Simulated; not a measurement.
# RPA@PBE/6-31G(d) (spherical functions) run of [PH2]− (phosphanide)

What is the vertical singlet–triplet gap of [PH2]− (phosphanide) at RPA@PBE/6-31G* (spherical functions)? 

The calculation is run with an electronic-structure code.

2 further runs of the same task are left out: 2 that didn't finish.

## Step 1: The molecule

The species is [PH2]− (3 atoms), meant as a singlet with charge -1. SMILES: `[PH2-]`. The shape is that of a GFN2-xTB optimisation.

Bond lengths: P1–H2 1.345 Å, P1–H3 1.345 Å. Angles: H2–P1–H3 91.0°.

## Step 2: The energy at RPA@PBE/6-31G(d) (spherical functions)

molecule.yaml

```yaml
crystal:
  periodic: [false, false, false]
  atoms:
    - {symbol: P, position_ang: [0.498920, -0.293580, 0.245050]}
    - {symbol: H, position_ang: [0.105590, 0.990220, 0.165130]}
    - {symbol: H, position_ang: [-0.604500, -0.696650, -0.410180]}
basis:
  gaussian: {orbitals: 6-31G_st_-spherical.json}
total_charge: -1
hamiltonian: {xc: pbe}
correlation: {method: rpa, frozen_orbitals: {H: 0, P: 5}}
accuracy: high
```

The basis set 6-31G* is read from a file made from the Basis Set Exchange's data (not shown).

Started as:

```sh
$ dft run molecule.yaml --threads 1 --pin off --max-ram 2610MiB --events-out events.jsonl --progress --plain --runs-dir runs
```

What it wrote:

```text
Warning: RAYON_NUM_THREADS=1 ignored (pool sized by the plan → 1); use --threads N
Functional definition: PBE
  name "PBE"
  parameter kappa = 0.804
  parameter beta = 0.06672455060314922
  exchange = pbe_x(kappa = kappa, mu = beta*pi^2/3)
  correlation = pbe_c(beta = beta)
381 factors; integrals over basis functions are off by at most 3.4e-9 eV
mean field evaluation 1: about -9315.1590 eV, gradient 4.0e0 eV
mean field evaluation 2: about -9315.1497 eV, gradient 4.0e0 eV
mean field evaluation 4: about -9315.1877 eV, gradient 8.0e-1 eV
mean field evaluation 8: about -9315.1901 eV, gradient 8.3e-4 eV
mean field evaluation 16: about -9315.1901 eV, gradient 2.4e-8 eV
mean field -9315.19009407 eV, -342.3269218946 hartree, gradient 2.4e-8 eV, S^2 0.000000; 0 other end points of the search recorded, 0 dependent functions left out
5 core orbitals not correlated: weight in the atoms' cores, before any rotation towards them, 1.000 or more for the frozen orbitals, at most 0.000 for the correlated occupied ones
reference -9301.47907004 eV, -341.8230510549 hartree; 4, 4 occupied and 13, 13 virtual orbitals, 381 factors
Total energy: -9306.77658669 eV, -342.0177312011 hartree
```

Run time: 0.97 s. Hardware: 1 thread of Arm Neoverse V1, shared host.

## Step 3: The triplet at the same level

molecule.yaml, as its differences from that of step 2:

```diff
@@ -9,2 +9,3 @@
 total_charge: -1
+magnetization: {spin_polarized: true, initial_magnetization: 2}
 hamiltonian: {xc: pbe}
```

The basis set 6-31G* is read from a file made from the Basis Set Exchange's data (not shown).

Started as:

```sh
$ dft run molecule.yaml --threads 1 --pin off --max-ram 2610MiB --events-out events.jsonl --progress --plain --runs-dir runs
```

What it wrote:

```text
Warning: RAYON_NUM_THREADS=1 ignored (pool sized by the plan → 1); use --threads N
[... 6 set-up lines as earlier in the session ...]
381 factors; integrals over basis functions are off by at most 3.4e-9 eV
mean field evaluation 1: about -9310.7540 eV, gradient 6.6e0 eV
mean field evaluation 2: about -9310.7399 eV, gradient 6.7e0 eV
mean field evaluation 4: about -9311.0249 eV, gradient 8.4e-1 eV
mean field evaluation 8: about -9311.0305 eV, gradient 4.3e-3 eV
mean field evaluation 16: about -9311.0305 eV, gradient 7.1e-8 eV
mean field -9311.03051305 eV, -342.1740601113 hartree, gradient 7.1e-8 eV, S^2 2.002094; 0 other end points of the search recorded, 0 dependent functions left out
5 core orbitals not correlated: weight in the atoms' cores, before any rotation towards them, 1.000 or more for the frozen orbitals, at most 0.000 for the correlated occupied ones
reference -9297.54553711 eV, -341.6784963859 hartree; 5, 3 occupied and 12, 14 virtual orbitals, 381 factors
Total energy: -9302.38781473 eV, -341.8564468064 hartree
```

It took 1.2 s on 1 thread of Arm Neoverse V1, shared host; peak memory 0.1 GiB.

## Step 4: Outcome

At RPA@PBE/6-31G* (spherical functions), 5 core orbitals frozen:

| quantity | value |
| --- | --- |
| singlet: total energy | -342.01773 Eh |
| singlet: RPA correlation energy (valence) | -194.7 mEh |
| triplet: total energy | -341.85645 Eh |
| triplet: RPA correlation energy (valence) | -178.0 mEh |
| triplet: ⟨S²⟩ of the reference determinant | 2.002 |
| vertical energy of the triplet above the singlet | 4.389 eV |

At this shape the triplet lies 4.39 eV (423 kJ/mol) above the singlet. For an anion a state so high probably lies above electron detachment.
